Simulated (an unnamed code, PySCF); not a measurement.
Species: C2H3N, charge 0, multiplicity 1. 
Structure (B3LYP-D3(BJ)/def2-TZVP (unnamed code) minimum search):
```
C
H 1 1.0897
H 1 1.0897 2 109.15
H 1 1.0897 2 109.15 3 119.22
N 1 1.4180 2 109.79 3 -120.39
C 5 1.1645 3 150.15 1 180.00
```


Quantity: enthalpy of formation at 298 K (from the atomisation energy, B3LYP-D3(BJ)/def2-TZVP harmonic zero-point and thermal terms from PySCF, and the atoms' enthalpies of formation in the G2/97 table; no spin-orbit terms, and no core term in the frozen-core levels), in kcal/mol. Correlated levels leave the core frozen unless marked. Open shells are spin-unrestricted. Spin-orbit coupling is left out. No relativistic terms. The coupled-cluster limit lacks core correlation, which all-electron functionals hold. Basis-set limits of correlation are two-point, X^-3; Hartree-Fock from the larger set. The bracket is a focal-point correction in the basis named.

Measured: 39.1 kcal/mol (CRC Handbook, as tabulated in the package chemicals); it holds spin-orbit and relativistic effects, which these rows lack, and core correlation, which the frozen-core levels lack. This is an older compilation, not checked against later work.

| level | program | enthalpy of formation at 298 K (kcal/mol) | error against measurement |
|---|---|---|---|
| HF-D3(BJ)/def2-TZVPD | PySCF + dftd3 | 203.2 | 164.1 |
| PBE0/def2-TZVP | unnamed code | 41.0 | 1.9 |
| PBE0/def2-QZVPP | unnamed code | 40.2 | 1.1 |
| MP2/6-31G* | unnamed code | 85.7 | 46.6 |
| MP2/aug-cc-pVDZ | unnamed code | 75.7 | 36.6 |
| RI-MP2/aug-cc-pVTZ | unnamed code | 45.9 | 6.8 |
| SCS-MP2/cc-pVDZ | unnamed code | 85.1 | 46.0 |
| CCSD/6-31G* | unnamed code | 104.2 | 65.1 |
| RI-MP2/CBS(aug-cc-pVTZ,aug-cc-pVQZ)+[CCSD(T)-MP2]/aug-cc-pVDZ | unnamed code | 45.2 | 6.1 |
| CCSD(T)/CBS(cc-pVTZ,cc-pVQZ) | unnamed code | 44.6 | 5.5 |
